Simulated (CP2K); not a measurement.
# AM1 run of C4H5F (SMILES CC1=CC1F)

Aim: the vertical singlet–triplet gap of C4H5F at AM1, from 2 runs. 

The calculation is run with CP2K 2026.2.

2 further runs of the same task are left out: 2 set aside as unsound or not needed.

## Step 1: The structure to begin with

The species is C4H5F (10 atoms), meant as a singlet with charge 0. As SMILES, `CC1=CC1F`. The shape is that of a GFN2-xTB optimisation.

Bond lengths: C1–C2 1.464 Å, C2–C3 1.309 Å, C2–C4 1.482 Å, C3–C4 1.480 Å, C4–F5 1.391 Å, C1–H6 1.090 Å, C1–H7 1.090 Å, C1–H8 1.088 Å, C3–H9 1.061 Å, C4–H10 1.084 Å. Some angles: C1–C2–C3 152.5°, C1–C2–C4 143.8°, C3–C2–C4 63.7°, C2–C3–C4 63.8°, C2–C4–C3 52.5°, C2–C4–F5 118.3°, C3–C4–F5 118.5°, C2–C1–H6 109.5°, C2–C1–H7 109.9°, C2–C1–H8 110.8°.

## Step 2: Energy and gradient at AM1

mol.inp reads:

```
&GLOBAL
 PROJECT mol
 RUN_TYPE ENERGY_FORCE
 PRINT_LEVEL MEDIUM
&END GLOBAL
&FORCE_EVAL
 METHOD QUICKSTEP
 &DFT
  CHARGE 0
  MULTIPLICITY 1
  &QS
   METHOD AM1
   EPS_DEFAULT 1.0E-10
   &SE
    &COULOMB
     CUTOFF [angstrom] 50
     RC_RANGE [angstrom] 0
    &END COULOMB
    &EXCHANGE
     CUTOFF [angstrom] 50
     RC_RANGE [angstrom] 0
    &END EXCHANGE
   &END SE
  &END QS
  &POISSON
   PERIODIC NONE
   POISSON_SOLVER ANALYTIC
  &END POISSON
  &SCF
   SCF_GUESS ATOMIC
   EPS_SCF 1.0E-07
   MAX_SCF 30
   &OT ON
    MINIMIZER DIIS
    PRECONDITIONER FULL_ALL
   &END OT
   &OUTER_SCF
    EPS_SCF 1.0E-07
    MAX_SCF 10
   &END OUTER_SCF
  &END SCF
  &PRINT
   &MOMENTS
    PERIODIC F
    REFERENCE COM
    MAX_MOMENT 1
   &END MOMENTS
   &MO_CUBES
    NLUMO 1
    NHOMO -1
    WRITE_CUBE F
   &END MO_CUBES
   &HIRSHFELD OFF
   &END HIRSHFELD
  &END PRINT
 &END DFT
 &SUBSYS
  &CELL
   ABC [angstrom] 19.7 19.9 19.2
   PERIODIC NONE
  &END CELL
  &COORD
   C      8.799165     8.833250     8.991050
   C     10.025965     9.481170     9.457280
   C     11.004325     9.635160    10.313850
   C     10.988345    10.569630     9.166530
   F     10.585045    11.882330     9.386710
   H      7.992255     9.565310     8.957240
   H      8.942445     8.448820     7.981130
   H      8.517245     8.017670     9.653440
   H     11.495525     9.378200    11.218870
   H     11.707745    10.573260     8.356100
  &END COORD
 &END SUBSYS
 &PRINT
  &FORCES ON
  &END FORCES
 &END PRINT
&END FORCE_EVAL
```

Command:

```sh
$ OMP_NUM_THREADS=1 cp2k.psmp mol.inp > mol.out
```

Log:

```text
CP2K| version string:                                       CP2K version 2026.2
[...]
 GLOBAL| Method name                                                        CP2K
[...]
 GLOBAL| Run type                                                   ENERGY_FORCE
[...]
                             - Atoms:                                         10
[...]
                             - Spherical basis functions:                     25
[...]
 Number of electrons:                                                         28
[...]
     1 OT DIIS     0.15E+00    0.0     0.37353404       -32.6976397177 -3.27E+01
[...]
    10 OT DIIS     0.15E+00    0.0     0.00000007       -39.0802037678 -1.13E-12
  *** SCF run converged in    10 steps ***
  Core-core repulsion energy [eV]:                           2022.63474252225001
  Core Hamiltonian energy [eV]:                             -1704.49056930298298
  Two-electron integral energy [eV]:                        -2763.14119827533932
  Electronic energy [eV]:                                   -3086.06116844065264
  Total energy [eV]:                                        -1063.42642591840263
  Atomic reference energy [eV]:                              1064.29378850989656
  Heat of formation [kcal/mol]:                                20.00185811348748
[...]
 SE_DIPOLE| Moment [Debye]          0.10693907       1.88414588       0.22627058
 SE_DIPOLE| Derivative [a.u.]       0.00000000       0.00000000       0.00000000
 *** WARNING in qs_scf_post_se.F:140 :: Printing of MO cube files not ***
 *** implemented for Semi-Empirical method.                           ***
 ENERGY| Total FORCE_EVAL ( QS ) energy [hartree]            -39.080203767813678
 FORCES| Atomic forces [hartree/bohr]
 FORCES|   Atom     x               y               z               |f|
 FORCES|      1  3.22442711E-02  1.67273490E-02  1.11121270E-02   3.79865317E-02
 FORCES|      2 -3.61469013E-02 -2.19765194E-02 -1.78820842E-02   4.59274952E-02
 FORCES|      3  1.11143648E-02 -6.61868944E-03  1.68017485E-02   2.12045964E-02
 FORCES|      4 -1.13577114E-02  4.15399831E-02  6.89048260E-03   4.36124587E-02
 FORCES|      5  5.54760493E-03 -1.16296710E-02 -3.73813976E-03   1.34163653E-02
 FORCES|      6 -1.63737393E-02  1.51314803E-02  4.82226675E-04   2.23000802E-02
 FORCES|      7  3.83450342E-03 -8.56016869E-03 -1.97267745E-02   2.18432034E-02
 FORCES|      8 -5.16905806E-03 -1.64280779E-02  1.34718559E-02   2.18653106E-02
 FORCES|      9  4.48441733E-03 -2.14975656E-03  5.46041101E-03   7.38563067E-03
 FORCES|     10  1.18222483E-02 -6.03592942E-03 -1.28718533E-02   1.84900678E-02
 FORCES| Sum    -2.49800181E-16 -3.53883589E-16 -1.65145675E-15
 FORCES| Total atomic force                                       1.70732045E-15
[...]
```

Wall time 0.89 s (1 thread of Arm Neoverse N1, shared host); peak memory 0.14 GiB.

## Step 3: The triplet

molecule.inp reads:

```
&GLOBAL
 PROJECT molecule
 RUN_TYPE ENERGY_FORCE
 PRINT_LEVEL MEDIUM
&END GLOBAL

&FORCE_EVAL
 METHOD Quickstep
 &DFT
  MULTIPLICITY 3
  UKS T
  &QS
   METHOD AM1
   EPS_DEFAULT 1.0E-10
   &SE
    &COULOMB
     CUTOFF [angstrom] 50
     RC_RANGE [angstrom] 0
    &END COULOMB
    &EXCHANGE
     CUTOFF [angstrom] 50
     RC_RANGE [angstrom] 0
    &END EXCHANGE
   &END SE
  &END QS
  &POISSON
   PERIODIC NONE
   POISSON_SOLVER ANALYTIC
  &END POISSON
  &SCF
   SCF_GUESS ATOMIC
   EPS_SCF 1.0E-07
   MAX_SCF 150
   ADDED_MOS 8
   &DIAGONALIZATION
    ALGORITHM STANDARD
   &END DIAGONALIZATION
   &MIXING
    METHOD DIRECT_P_MIXING
    ALPHA 0.4
   &END MIXING
  &END SCF
  &PRINT
   &MOMENTS
    PERIODIC F
    REFERENCE COM
    MAX_MOMENT 1
   &END MOMENTS
   &MO ON
    ENERGIES T
    OCCUPATION_NUMBERS T
    NDIGITS 6
    &EACH
     QS_SCF 0
    &END EACH
    ADD_LAST NUMERIC
   &END MO
   &HIRSHFELD OFF
   &END HIRSHFELD
  &END PRINT
 &END DFT
 &SUBSYS
  &CELL
   ABC 19.7 19.9 19.2
   PERIODIC NONE
  &END CELL
  &COORD
   C      8.799165     8.833250     8.991050
   C     10.025965     9.481170     9.457280
   C     11.004325     9.635160    10.313850
   C     10.988345    10.569630     9.166530
   F     10.585045    11.882330     9.386710
   H      7.992255     9.565310     8.957240
   H      8.942445     8.448820     7.981130
   H      8.517245     8.017670     9.653440
   H     11.495525     9.378200    11.218870
   H     11.707745    10.573260     8.356100
  &END COORD
 &END SUBSYS
 &PRINT
  &FORCES ON
  &END FORCES
 &END PRINT
&END FORCE_EVAL
```

Command:

```sh
$ OMP_NUM_THREADS=1 cp2k.psmp -i molecule.inp -o molecule.out
```

Log:

```text
CP2K| version string:                                       CP2K version 2026.2
[...]
 GLOBAL| Method name                                                        CP2K
[...]
 GLOBAL| Run type                                                   ENERGY_FORCE
[...]
                             - Atoms:                                         10
[...]
                             - Spherical basis functions:                     25
[...]
 Number of electrons:                                                         15
[...]
     1 P_Mix/Diag. 0.40E+00    0.0     0.38507190       -31.5042464968 -3.15E+01
[...]
    28 DIIS/Diag.  0.74E-07    0.0     0.00000006       -38.9935729400 -2.77E-13
  *** SCF run converged in    28 steps ***
  Core-core repulsion energy [eV]:                           2022.63474252225001
  Core Hamiltonian energy [eV]:                             -1699.70765973444259
  Two-electron integral energy [eV]:                        -2767.99232799592164
  Electronic energy [eV]:                                   -3083.70382373240318
  Total energy [eV]:                                        -1061.06908121015363
  Atomic reference energy [eV]:                              1064.29378850989656
  Heat of formation [kcal/mol]:                                74.36352282140498
[...]
 SE_DIPOLE| Moment [Debye]         -0.04359661       1.48303711       0.48603649
 SE_DIPOLE| Derivative [a.u.]       0.00000000       0.00000000       0.00000000
 ENERGY| Total FORCE_EVAL ( QS ) energy [hartree]            -38.993572940043734
 FORCES| Atomic forces [hartree/bohr]
 FORCES|   Atom     x               y               z               |f|
 FORCES|      1  4.03932557E-02  2.10937804E-02  1.79219691E-02   4.89669240E-02
 FORCES|      2 -1.59625558E-01 -4.01390893E-02 -1.34607797E-01   2.12628136E-01
 FORCES|      3  1.37272303E-01  1.60641969E-02  1.15197254E-01   1.79922625E-01
 FORCES|      4 -2.21112901E-02  3.58363370E-02  1.84034889E-02   4.59547669E-02
 FORCES|      5  6.25608073E-03 -1.38937955E-02 -3.66923628E-03   1.56728873E-02
 FORCES|      6 -1.68578144E-02  1.58764271E-02 -2.23432001E-04   2.31580821E-02
 FORCES|      7  4.43049554E-03 -7.98256395E-03 -2.05759695E-02   2.25104673E-02
 FORCES|      8 -5.00060503E-03 -1.64080851E-02  1.34297179E-02   2.17850552E-02
 FORCES|      9  3.04388153E-03 -7.13324972E-04  6.63118818E-03   7.33121436E-03
 FORCES|     10  1.21992511E-02 -9.73388265E-03 -1.25071839E-02   1.99999962E-02
 FORCES| Sum     1.11022302E-16  2.55004351E-16 -1.30451205E-15
 FORCES| Total atomic force                                       1.33383090E-15
[...]
```

Run time: 0.5 s. Hardware: 1 thread of Arm Neoverse N1, shared host; peak memory 0.14 GiB.

## Step 4: Results

At AM1:

```
                                          quantity          value
                             singlet: total energy   -39.08020 Eh
                            singlet: dipole moment         1.90 D
singlet: heat of formation at this unrelaxed shape  20.0 kcal/mol
                 singlet: largest force on an atom     2.362 eV/Å
                             triplet: total energy   -38.99357 Eh
                            triplet: dipole moment         1.56 D
       triplet: HOMO energy (highest over α and β)       -8.20 eV
        triplet: LUMO energy (lowest over α and β)       -1.76 eV
triplet: heat of formation at this unrelaxed shape  74.4 kcal/mol
                 triplet: largest force on an atom    10.934 eV/Å
  vertical energy of the triplet above the singlet       2.357 eV
```

At this shape the triplet lies 2.36 eV (54 kcal/mol) above the singlet. The largest force (singlet) is 2.36 eV/Å: the shape isn't a stationary point for this species at this level.
